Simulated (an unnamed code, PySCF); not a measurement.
Data sheet of CH2Cl (SMILES [CH2]Cl, multiplicity 2)

```csv
quantity,value,level,conditions
dipole moment,1.06 D,"B3LYP/def2-TZVPD, PySCF",[1]
dipole moment,1.11 D,"CAM-B3LYP/def2-TZVPD, PySCF",[1]
dipole moment,1.14 D,"M06-2X/def2-TZVPD, PySCF",[2]
dipole moment,0.96 D,"PBE/def2-TZVPD, PySCF",[2]
dipole moment,1.13 D,"ωB97X/def2-TZVPD, PySCF",[2]
mean static polarisability,29.1 bohr³,"B3LYP/def2-TZVPD, PySCF",[1]
mean static polarisability,28.6 bohr³,"CAM-B3LYP/def2-TZVPD, PySCF",[1]
mean static polarisability,28.6 bohr³,"M06-2X/def2-TZVPD, PySCF",[2]
mean static polarisability,29.8 bohr³,"PBE/def2-TZVPD, PySCF",[2]
mean static polarisability,28.4 bohr³,"ωB97X/def2-TZVPD, PySCF",[2]
adiabatic electron affinity,0.67 eV,"CCSD(T)/CBS(aug-cc-pV(T+d)Z,aug-cc-pV(Q+d)Z) + [CCSDT(Q) - CCSD(T)]/aug-cc-pV(D+d)Z + core + X2C, the unnamed code",[3]
atomisation energy,289.1 kcal/mol,"CCSD(T)/CBS(cc-pV(Q+d)Z,cc-pV(5+d)Z) + [CCSDT(Q) - CCSD(T)]/cc-pV(T+d)Z + core + X2C, the unnamed code",[4]
```

[1] gas phase, geometry B3LYP-D3(BJ)/def2-TZVP. [2] gas phase, geometry r2SCAN-D4/def2-TZVP. [3] electronic), positive where energy is released. No spin-orbit coupling. [4] electronic, to ground-state atoms. No spin-orbit coupling.

Each value carries the errors of the level beside it; levels differ from row to row.

The unnamed code is a program for electronic structure.
